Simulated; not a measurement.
Input file for the program: R-B3LYP/def2-TZVPPD on C2H2 (SMILES C#C) with ghost functions, monomers drawn apart or pushed together. Files ending in .json are basis or fitting sets from the Basis Set Exchange.

Input:
```yaml
crystal:
  periodic: [false, false, false]
  atoms:
    - {symbol: C, position_ang: [0.42229757, -0.24328049, -0.58113659]}
    - {symbol: C, position_ang: [-0.33587133, 0.00520841, 0.31109152]}
    - {symbol: H, position_ang: [1.09553213, -0.46375577, -1.37326245]}
    - {symbol: H, position_ang: [-1.00565897, 0.22474297, 1.10641608]}
basis:
  gaussian:
    orbitals: def2-TZVPPD.json
    ghost_atoms:
      - {symbol: C, position_ang: [-0.79290863, 0.36174087, 6.28034264]}
      - {symbol: C, position_ang: [0.67849711, -0.04202999, 6.25689148]}
      - {symbol: H, position_ang: [-0.95531003, 1.30344204, 5.75061233]}
      - {symbol: H, position_ang: [-1.15382013, 0.49813366, 7.30156541]}
      - {symbol: H, position_ang: [-1.42169885, -0.39995015, 5.81321724]}
      - {symbol: H, position_ang: [1.03719290, -0.17761680, 5.23519098]}
      - {symbol: H, position_ang: [0.83847743, -0.98043819, 6.79129765]}
      - {symbol: H, position_ang: [1.30362701, 0.71813523, 6.72928319]}
hamiltonian:
  xc: {name: B3LYP}
scf: {lower_state_search: off}
```

The log:

```
WARN dft: RAYON_NUM_THREADS=1 ignored (pool sized by the plan → 1); use --threads N
Functional definition: B3LYP
these checks for a lower state are left out or cut short: stability, starts, cluster_reference, orbital_swaps, neighbouring_geometries, increment
integrals: 0.13 GiB planned
1090 factors; their error is unknown
mean field: 1.36 GiB planned
mean field evaluation 1: about -2100.4777 eV, gradient 4.5e1 eV
mean field evaluation 2: about -2099.2785 eV, gradient 4.8e1 eV
mean field evaluation 4: about -2105.2338 eV, gradient 1.6e-1 eV
mean field evaluation 8: about -2105.2295 eV, gradient 4.0e-1 eV
mean field evaluation 16: about -2105.2297 eV, gradient 7.4e-6 eV
mean field -2105.22969750 eV, -77.3657644073 hartree, gradient 7.4e-6 eV, S^2 0.000000; 0 other end points of the search recorded, 0 dependent functions left out
reference -2105.22989061 eV, -77.3657715039 hartree; 7, 7 occupied and 277, 277 virtual orbitals, 1090 factors
Total energy: -2105.22989061 eV, -77.3657715039 hartree
Checks for a lower state left out: stability, starts, cluster_reference, orbital_swaps, neighbouring_geometries, increment
```

The calculation finished and met its thresholds.

Cost: very roughly 1.5 core-seconds.
